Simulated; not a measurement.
Species: C₃H₉OSi, net charge 0, doublet state. It need not be the lowest isomer of its formula. 
Geometry from a B3LYP-D3(BJ)/def2-TZVP optimisation:
```xyz
14

Si     0.0082     0.0083     0.0818
C      1.8240     0.2933    -0.2720
C     -0.6901    -1.3594    -1.0196
C     -0.9593     1.5971    -0.1266
O     -0.2274    -0.6622     1.5842
H      1.9634     0.6770    -1.2860
H      2.3911    -0.6337    -0.1743
H      2.2478     1.0237     0.4204
H     -0.5901    -1.0302    -2.0578
H     -1.7434    -1.5378    -0.8069
H     -0.1382    -2.2898    -0.8908
H     -2.0225     1.4337     0.0564
H     -0.8407     1.9905    -1.1394
H     -0.6100     2.3623     0.5697
```
Charge 0, spin multiplicity 2.


Wanted: enthalpy of formation at 298 K (from the atomisation energy, B3LYP-D3(BJ)/def2-TZVP harmonic zero-point and thermal terms from the program, and the atoms' enthalpies of formation in the G2/97 table, which holds older values for B and Si; no spin-orbit terms, and no core term in the frozen-core levels), in kcal/mol. Valence correlation only, unless marked. Open shells are spin-unrestricted. No spin-orbit coupling. Non-relativistic. The coupled-cluster limit lacks core correlation, which all-electron functionals hold. CBS marks a two-point X^-3 extrapolation of the correlation energy; Hartree-Fock from the larger set. The bracket is a focal-point correction in the basis named.

| level | program | enthalpy of formation at 298 K (kcal/mol) |
|---|---|---|
| HF/6-31G* | unnamed code | 261.2 |
| HF/cc-pV(Q+d)Z | unnamed code | 249.4 |
| PBE/def2-TZVPD | unnamed code | -60.9 |
| r2SCAN/def2-TZVPD | unnamed code | -54.9 |
| r2SCAN-D3(BJ)/def2-TZVPD | unnamed code + dftd3 | -56.8 |
| B3LYP-D4/def2-TZVPD | unnamed code + dftd4 | -51.5 |
| B3LYP/def2-TZVPD | unnamed code | -41.1 |
| BHLYP-D4/def2-TZVPD | unnamed code + dftd4 | -25.6 |
| r2SCAN0/def2-TZVPD | unnamed code | -41.2 |
| CAM-B3LYP-D4/def2-TZVPD | unnamed code + dftd4 | -56.1 |
| LC-wPBE-D4/def2-TZVPD | unnamed code + dftd4 | -53.1 |
| wB97M-V/def2-TZVPD | unnamed code | -52.6 |
| wB97X-V/def2-TZVPD | unnamed code | -52.8 |
| B2PLYP-D3(BJ)/def2-TZVPD | unnamed code + dftd3 | -37.9 |
| B2PLYP-D4/def2-TZVPD | unnamed code + dftd4 | -36.9 |
| B2PLYP/def2-TZVPD | unnamed code | -32.3 |
| RPA@PBE/cc-pV(T+d)Z | unnamed code | 29.0 |
| MP2/6-31G | unnamed code | 153.4 |
| CCSD/6-31G* | unnamed code | 75.9 |
| CCSD(T)/6-31G | unnamed code | 148.3 |
| RI-MP2/CBS(cc-pV(T+d)Z,cc-pV(Q+d)Z)+[CCSD(T)-MP2]/cc-pV(D+d)Z | unnamed code | -50.3 |
